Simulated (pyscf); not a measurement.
Structures and frequencies: ωB97X-D3(BJ)/def2-SVP in PySCF.

Task: PBE/def2-TZVP puts the barrier of Cl–Ge:–Cl (SMILES [Cl][Ge][Cl]) [singlet] + H• (SMILES [H]) + H₂O (SMILES O) -> HO–Ge•(Cl)–Cl (SMILES [OH][Ge]([Cl])[Cl]) + H₂ (SMILES [H][H]) (the H atom takes a hydrogen from water as the oxygen binds to germanium; doublet surface; H–O broken, Ge–O, H–H formed) at -11.7 kcal/mol and the reaction energy at -41.2 kcal/mol, from the separated reactants. What do PBE0-D3(BJ)/def2-TZVP, M06-2X/def2-TZVP, ωB97M-D3(BJ)/def2-TZVP give on the same structures?

Result: PBE0-D3(BJ): ΔE‡ = -6.5 kcal/mol, ΔE = -42.9 kcal/mol; M06-2X: ΔE‡ = -2.5 kcal/mol, ΔE = -49.9 kcal/mol; ωB97M-D3(BJ): ΔE‡ = -0.2 kcal/mol, ΔE = -41.7 kcal/mol. PBE's barrier lies under all of them, by 5.2 to 11.4 kcal/mol. Its reaction energy lies over all of them, by 0.5 to 8.7 kcal/mol. Low barriers are usual for a GGA, whose delocalisation error favours stretched bonds. On the reactant side the descent ends in a bound adduct (not fully relaxed), which lies under both the separated species and the saddle at ωB97X-D3(BJ)/def2-TZVP. At PBE, PBE0-D3(BJ), M06-2X, ωB97M-D3(BJ) the saddle lies under the separated reactants, which points to a path from their complex (located at ωB97X-D3(BJ) alone). One saddle was located; it need not be the lowest between these sides. Elements up to Kr have no core potential and no relativistic terms here.
